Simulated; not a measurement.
C3H8OS can be A, `OCCCS`, or B, `COCCS`.

Calculated with an electronic-structure code (gas phase, PBE0-D4/def2-TZVP geometries, no zero-point term in ΔE). CCSD(T)/CBS is the MP2 limit (def2-TZVPP, def2-QZVPP) plus CCSD(T) − MP2 in def2-TZVPP, frozen cores. Functionals use def2-TZVPP. One conformer a species, not always the lowest.

A:

```xyz
13

O     2.456   -0.104   -0.458
C     1.278    0.523   -0.003
C     0.039   -0.332   -0.206
C    -1.204    0.320    0.367
S    -2.735   -0.596    0.059
H     2.365   -0.276   -1.398
H     1.435    0.711    1.062
H     1.139    1.502   -0.486
H    -0.113   -0.520   -1.274
H     0.204   -1.306    0.266
H    -1.098    0.495    1.440
H    -1.377    1.295   -0.097
H    -2.390   -1.710    0.726
```

B:

```xyz
13

C    -0.492    1.356   -1.340
O     0.124    0.225   -0.790
C     0.084    0.218    0.612
C     0.683   -1.075    1.106
S    -0.283   -2.537    0.655
H     0.002    2.282   -1.015
H    -1.553    1.412   -1.058
H    -0.417    1.278   -2.424
H     0.663    1.068    1.010
H    -0.952    0.315    0.968
H     0.714   -1.069    2.198
H     1.707   -1.179    0.742
H    -0.279   -2.295   -0.664
```

(1) Which is lower in electronic energy at CCSD(T)/CBS, and by how much? (Estimate.)

(2) Give E(B) − E(A) in kJ/mol with PBE-D4, CCSD(T)/def2-TZVPP, PBE0-D4, CCSD/def2-TZVPP, HF/def2-TZVPP, MP2/def2-TZVPP, ωB97M-V. (Estimate.)

Largest T1 diagnostic: 0.010.

## Answers

(1) The calculation gave: A, by 35.6 kJ/mol.

(2) The program gave: PBE-D4 30.4, CCSD(T)/def2-TZVPP 33.2, PBE0-D4 32.7, CCSD/def2-TZVPP 33.4, HF/def2-TZVPP 27.3, MP2/def2-TZVPP 36.0, ωB97M-V 31.7. None reverses the order clearly.

In def2-TZVPP, CCSD(T) changes the Hartree–Fock value by +5.9 kJ/mol (the triples alone add −0.2 kJ/mol) and MP2 changes it by +8.7 kJ/mol.

Wall-clock times of runs on species here (13 atoms): PBE-D4/def2-TZVPP single point (2 runs), 2 to 2.4 s each; PBE0-D4/def2-TZVPP single point (2 runs), 2.3 to 2.7 s each; wB97M-V/def2-TZVPP single point (2 runs), 7 to 11 s each; PBE0-D4/def2-TZVP relaxation (2 runs), 18 to 19 s each; PBE0-D4/def2-TZVP vibrational analysis, 2.2 min; CCSD(T)/def2-TZVPP single point (2 runs), 67 s to 3.4 min each. They ran on 4 threads of Arm Neoverse V2 or Intel Xeon 6975P-C. The hosts were shared, and the program was a development build.
